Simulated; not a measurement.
Born–Oppenheimer molecular dynamics of H₂MgS (4 atoms, charge 0, multiplicity 1). It starts from a relaxed structure.

Method: RKS BLYP-D4/def2-SVP.

```yaml
ensemble: NVE (velocity Verlet)
time_step: 0.5 fs
steps_asked: 166
starting_velocities_drawn_for: 1000 K
masses: H 3.016 u
seed: 232890
```

First frame:

```xyz
4
Properties=species:S:1:pos:R:3
Mg -0.029 -0.788 0.283
S -0.578 1.012 -1.099
H 0.342 -2.115 1.269
H 0.321 1.830 -0.473
```

Problem. What does the run give?

Solution. All steps were run.

```json
{
 "steps done": "166",
 "time covered": "83 fs",
 "mean temperature over the second half": "533 K",
 "spread of the potential energy over the second half": "20.2 meV per atom",
 "mean potential energy of the second half above the start": "30.2 meV per atom"
}
```

The conserved energy stayed within 0.03 meV per atom of its start (net change 0.026 meV per atom), so the integration is sound. The temperature averaged 0.53 of the 1000 K drawn at the start: a run that starts near a minimum puts about half its kinetic energy into the potential. A run of 0.083 ps of so small a system gives no equilibrium averages.

Problem. What happens to the structure?

Solution. The same pairs are bonded in the first frame and the last. Pairs count as bonded within 1.25 times the sum of covalent radii (0.12 Å more for H–H). The details hang on the random start.

Problem. How do temperature and energy run in time?

Solution. 
| time (fs) | T (K) | potential energy less start (eV) | conserved less start (meV/atom) |
| --- | --- | --- | --- |
| 0.0 | 1000 | 0.000 | 0.00 |
| 2.5 | 956 | 0.011 | 0.01 |
| 5.0 | 874 | 0.033 | 0.02 |
| 7.5 | 818 | 0.047 | 0.02 |
| 10.0 | 783 | 0.056 | 0.01 |
| 12.5 | 709 | 0.075 | 0.01 |
| 15.0 | 594 | 0.105 | 0.02 |
| 17.5 | 520 | 0.124 | 0.03 |
| 20.0 | 504 | 0.128 | 0.01 |
| 22.5 | 454 | 0.141 | 0.00 |
| 25.0 | 336 | 0.172 | 0.02 |
| 27.5 | 220 | 0.202 | 0.03 |
| 30.0 | 164 | 0.216 | 0.02 |
| 32.5 | 148 | 0.220 | 0.01 |
| 35.0 | 106 | 0.231 | 0.01 |
| 37.5 | 46 | 0.247 | 0.03 |
| 40.0 | 44 | 0.247 | 0.02 |
| 42.5 | 93 | 0.235 | 0.01 |
| 45.0 | 110 | 0.230 | 0.01 |
| 47.5 | 96 | 0.234 | 0.02 |
| 50.0 | 125 | 0.226 | 0.03 |
| 52.5 | 228 | 0.200 | 0.02 |
| 55.0 | 347 | 0.169 | 0.01 |
| 57.5 | 414 | 0.152 | 0.01 |
| 60.0 | 459 | 0.140 | 0.03 |
| 62.5 | 562 | 0.113 | 0.02 |
| 65.0 | 690 | 0.080 | 0.01 |
| 67.5 | 764 | 0.061 | 0.01 |
| 70.0 | 796 | 0.053 | 0.02 |
| 72.5 | 846 | 0.040 | 0.02 |
| 75.0 | 916 | 0.022 | 0.01 |
| 77.5 | 944 | 0.015 | 0.00 |
| 80.0 | 892 | 0.028 | 0.01 |
| 82.5 | 836 | 0.043 | 0.03 |

The run took 72 s on 1 CPU thread of a shared host.
